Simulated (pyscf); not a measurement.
Thermochemistry of product channels of Cl–Sn:–Cl [singlet] + GeH₂ [singlet] on the singlet surface, in kcal/mol, from ωB97M-D3(BJ)/def2-TZVP energies (ideal gas, 1 atm, RRHO with modes under 100 cm⁻¹ raised to 100, one conformer, R ln 2 for chiral ones without a mode under 150 cm⁻¹). PySCF, gas phase, ωB97X-D3(BJ)/def2-SVP geometries.

| products | ΔE | ΔH(298 K) | ΔG(600 K) | ΔG(900 K) |
|---|---|---|---|---|
| Cl–Cl + H₂Ge=Sn: [singlet] | +84.0 | +84.9 | +86.7 | +87.5 |
| Cl–GeH₂–Sn:–Cl [singlet] | -29.0 | -26.2 | -4.6 | +5.7 |
| Cl–SnH(Cl)–GeH: [singlet] | -13.7 | -12.0 | +9.8 | +20.1 |
| Cl–Sn(Cl)=GeH₂ | -14.1 | -12.3 | +7.7 | +17.1 |

The channel to Cl–GeH₂–Sn:–Cl [singlet] turns unfavourable between 298 and 1200 K (ΔG from -15.3 kcal/mol to +15.6 kcal/mol). The channel to Cl–Sn(Cl)=GeH₂ turns unfavourable between 298 and 1200 K (ΔG from -2.2 kcal/mol to +26.1 kcal/mol).

These are energies of the channels, which say nothing of barriers. Elements up to Kr have no core potential and no relativistic terms here. Elements past Kr carry the def2 core potentials, without spin-orbit coupling.
